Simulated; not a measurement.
Born–Oppenheimer molecular dynamics of CH$_{5}$BO (8 atoms, charge 0, multiplicity 1). It starts at the highest image of a converged band. Of that band: The profile has 2 maxima (images 1, 4) with wells between them (image 2): this band takes more than one step, which may be the mechanism or a detour left from its start path. Neighbouring images differ by up to 3.9 eV, so the band resolves the path poorly. A vibrational analysis at the climbing image gives one clearly imaginary mode, 1260i cm⁻¹: a first-order saddle point.

Computed with an electronic-structure code, RKS PBE-D4/def2-SVP.

```
ensemble                      : NVE (velocity Verlet)
time step                     : 0.5 fs
steps asked                   : 200
starting velocities drawn for : 100 K
seed                          : 11509
```

First frame:

```xyz
8
Properties=species:S:1:pos:R:3
B 0.164 -0.424 -0.375
C 0.964 -0.015 1.502
H 0.250 -0.622 2.090
H 2.009 -0.199 1.818
H 0.720 1.064 1.522
H 1.293 -0.568 0.132
O -1.078 0.011 -0.108
H -1.645 -0.095 -0.893
```

Question: What does the run give?

Answer: All steps were run.

| Item | Value |
| --- | --- |
| steps done | 200 |
| time covered | 100 fs |
| mean temperature over the second half | 1534 K |
| spread of the potential energy over the second half | 5.1 meV per atom |
| mean potential energy of the second half above the start | -139.0 meV per atom |

The conserved energy stayed within 0.3 meV per atom of its start (net change -0.028 meV per atom), so the integration is sound. The kinetic energy rose, since the run started high on the potential surface and went downhill. It ends in pieces (BHO + CH4), so much of that is their flight and rotation, not heat. A run of 0.1 ps of so small a system gives no equilibrium averages. The orbitals stay closed-shell, which can raise the energy where a bond breaks towards radicals; this wasn't checked here.

Question: What happens to the structure?

Answer: Between its relaxed ends the band would form C2–H6 and break B1–C2, B1–H6. These pairs go: C2–H6 1.51 → 1.12 Å, B1–C2 2.08 → 5.71 Å, B1–H6 1.25 → 5.83 Å. In the last frame they stand as after the step (other bonds may differ from the relaxed reactants and products). It ends as BHO + CH4. Pairs count as bonded within 1.25 times the sum of covalent radii (0.12 Å more for H–H). This is one draw of velocities; another would differ in detail.

Question: How do temperature and energy run in time?

Answer: 
```tsv
time (fs)	T (K)	potential energy less start (eV)	conserved less start (meV/atom)
0	100	0.000	0.00
5	81	0.015	0.01
10	67	0.026	0.04
15	93	0.006	0.08
20	363	-0.204	0.03
25	567	-0.362	0.04
30	844	-0.576	0.11
35	1242	-0.888	-0.23
40	1450	-1.048	-0.14
45	1582	-1.150	-0.14
50	1610	-1.174	-0.28
55	1531	-1.110	0.05
60	1519	-1.100	0.04
65	1453	-1.048	0.10
70	1510	-1.092	0.17
75	1475	-1.066	0.05
80	1513	-1.096	-0.04
85	1508	-1.092	0.01
90	1503	-1.088	-0.08
95	1499	-1.085	0.02
100	1494	-1.081	-0.03
```

Time of the run: 4.2 min on 1 thread of Arm Neoverse V1 (shared host), peak memory 0.1 GiB.
